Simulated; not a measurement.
# singlet OH− at 6 levels

Aim: a comparison of 6 runs (HF/3-21G, CAM-B3LYP/3-21G, HSE06/cc-pVDZ, revPBE/cc-pVDZ, BCCD(T)/3-21G, CCSD/cc-pVDZ) of singlet OH−. 

Program for the calculation: unnamed code.

62 further runs of the same task are left out: 62 set aside as unsound or not needed.

### 1 The system as given

The species is OH− (2 atoms), meant as a singlet with charge -1. SMILES of the parent species: `[OH]`. Geometry: relaxed at GFN2-xTB. That shape belongs to the parent species and isn't relaxed for this state.

Bond lengths: O1–H2 0.963 Å.

### 2 The energy at HF/3-21G (run 1)

The input, job.yaml:

```yaml
crystal:
  periodic: [false, false, false]
  atoms:
    - {symbol: O, position_ang: [0.411770, -0.131830, 0.212430]}
    - {symbol: H, position_ang: [-0.411770, 0.131830, -0.212430]}
basis:
  gaussian:
    orbitals: 3-21G.json
total_charge: -1
hamiltonian:
  xc: hf
accuracy: high
```

The basis set 3-21G is read from a file made from the Basis Set Exchange's data (not shown).

Started as:

```bash
dft run job.yaml --threads 1 --pin off --max-ram 2610MiB --events-out events.jsonl --progress --plain --runs-dir runs
```

Output:

```text
Warning: RAYON_NUM_THREADS=1 ignored (pool sized by the plan → 1); use --threads N
Functional definition: HF
  name "HF"
  exchange = exact_x
  correlation = 0
150 factors; integrals over basis functions are off by at most 5.2e-9 eV
mean field evaluation 1: about -2036.7220 eV, gradient 1.2e1 eV
mean field evaluation 2: about -2036.7212 eV, gradient 1.2e1 eV
mean field evaluation 4: about -2037.2020 eV, gradient 9.3e-1 eV
mean field evaluation 8: about -2037.2042 eV, gradient 1.3e-3 eV
mean field -2037.20417307 eV, -74.8658724938 hartree, gradient 2.6e-8 eV, S^2 0.000000; 0 other end points of the search recorded, 0 dependent functions left out
reference -2037.20417307 eV, -74.8658724938 hartree; 5, 5 occupied and 6, 6 virtual orbitals, 150 factors
Total energy: -2037.20417307 eV, -74.8658724938 hartree
```

It took 0.04 s on 1 thread of Arm Neoverse V2, shared host.

### 3 A single-point energy at CAM-B3LYP/3-21G (run 2)

The input, input.yaml:

```yaml
crystal:
  periodic: [false, false, false]
  atoms:
    - symbol: O
      position_ang: [0.411770, -0.131830, 0.212430]
    - symbol: H
      position_ang: [-0.411770, 0.131830, -0.212430]
basis:
  gaussian:
    orbitals: 3-21G.json
hamiltonian:
  xc: {name: CAM-B3LYP}
total_charge: -1
accuracy: high
```

The basis set 3-21G is read from a file made from the Basis Set Exchange's data (not shown).

Started as:

```bash
dft run input.yaml --threads 1 --pin off --max-ram 2610MiB --events-out events.jsonl --progress --plain --runs-dir runs
```

Output:

```text
Warning: RAYON_NUM_THREADS=1 ignored (pool sized by the plan → 1); use --threads N
Functional definition: CAM-B3LYP
  name "CAM-B3LYP"
  parameter alpha = 0.19
  parameter beta = 0.46
  parameter omega = 0.33/bohr
  parameter ac = 0.81
  exchange = (1 - alpha - beta)*b88_x + beta*b88_x_sr(omega) + alpha*exact_x + beta*exact_x_lr(omega)
  correlation = (1 - ac)*vwn5_c + ac*lyp_c
150 factors; integrals over basis functions are off by at most 5.2e-9 eV
80 factors; integrals over basis functions are off by at most 1.3e-9 eV
mean field evaluation 1: about -2046.3182 eV, gradient 1.1e1 eV
mean field evaluation 2: about -2046.5824 eV, gradient 4.9e0 eV
mean field evaluation 4: about -2046.6170 eV, gradient 9.9e-2 eV
mean field evaluation 8: about -2046.6133 eV, gradient 9.1e-4 eV
mean field evaluation 16: about -2046.6133 eV, gradient 8.8e-8 eV
mean field -2046.61328499 eV, -75.2116509790 hartree, gradient 8.8e-8 eV, S^2 0.000000; 0 other end points of the search recorded, 0 dependent functions left out
reference -2046.61329175 eV, -75.2116512277 hartree; 5, 5 occupied and 6, 6 virtual orbitals, 150 factors
Total energy: -2046.61329175 eV, -75.2116512277 hartree
```

It took 0.26 s on 1 thread of Arm Neoverse V2, shared host.

Runs 3 to 5 aren't shown in full; the table further down has their settings and results.

### 4 The energy at CCSD/cc-pVDZ (run 6)

job.yaml, as its differences from that of step 2:

```diff
@@ -6,7 +6,6 @@
 basis:
-  gaussian:
-    orbitals: 3-21G.json
+  gaussian: {orbitals: cc-pVDZ}
 total_charge: -1
-hamiltonian:
-  xc: hf
+scf: {omitted_lower_state_checks: [cluster_reference, increment]}
+correlation: {method: ccsd, frozen_orbitals: {H: 0, O: 1}}
 accuracy: high
```

Started as:

```bash
dft run job.yaml --threads 1 --pin off --max-ram 2610MiB --events-out events.jsonl --progress --plain --runs-dir runs
```

Output (excerpt; [...] marks lines left out):

```text
Warning: RAYON_NUM_THREADS=1 ignored (pool sized by the plan → 1); use --threads N
Functional definition: HF
  name "HF"
[...]
305 factors; integrals over basis functions are off by at most 1.6e-9 eV
[...]
mean field -2049.85701540 eV, -75.3308558730 hartree, gradient 1.4e-8 eV, S^2 0.000000; 0 other end points of the search recorded, 0 dependent functions left out
1 core orbitals not correlated: weight in the atoms' cores, before any rotation towards them, 1.000 or more for the frozen orbitals, at most 0.000 for the correlated occupied ones
reference -2049.85701540 eV, -75.3308558730 hartree; 4, 4 occupied and 14, 14 virtual orbitals, 305 factors
second order -5.29401044 eV of doubles, -0.00000000 eV of singles
cycle   1  -5.38868787 eV  change   -9.5e-2 eV  update   3.1e-2
[...]
cycle  18  -5.49536202 eV  change  -3.0e-10 eV  update  3.1e-10
Total energy: -2055.35237742 eV, -75.5328067023 hartree
Checks for a lower state left out: cluster_reference, increment
```

Run time: 0.14 s. Hardware: 1 thread of Arm Neoverse V2, shared host.

### 5 The series

```csv
run,level,frozen core orbitals,energy (Eh),wall time
1,HF/3-21G,–,-74.865872,0.04 s
2,CAM-B3LYP/3-21G,–,-75.211651,0.26 s
3,HSE06/cc-pVDZ,–,-75.635897,0.36 s
4,revPBE/cc-pVDZ,–,-75.692319,0.26 s
5,BCCD(T)/3-21G,1,-74.981384,0.14 s
6,CCSD/cc-pVDZ,1,-75.532807,0.14 s
```

### 6 What came out

| quantity | value |
| --- | --- |
| run 6: total energy | -75.53281 Eh |
| run 6: correlation energy (1 core orbital frozen) | -202.0 mEh |
| run 6: T1 diagnostic | 0.005 |

What this shows: Totals of different functionals can't be ranked against each other. All runs together took 1.2 s, the longest 0.36 s.
